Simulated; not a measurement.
We consider rock-salt SrTe, described by PBE (PAW).

Numerical settings: plane-wave cutoff 500 eV, 6×6×1 k mesh (along the axes of the cell as run), gaussian smearing 0.02 eV, scalar-relativistic PAW data made under PBE.

Problem. Give the computed surface energy of the (100) face and ionisation potential of the slab.

Solution. 
* **surface energy of the (100) face**: 0.28 J/m²
* **ionisation potential of the slab**: 4.56 eV

The slab of 8 atoms is relaxed and unreconstructed.

Spin–orbit coupling is not included.
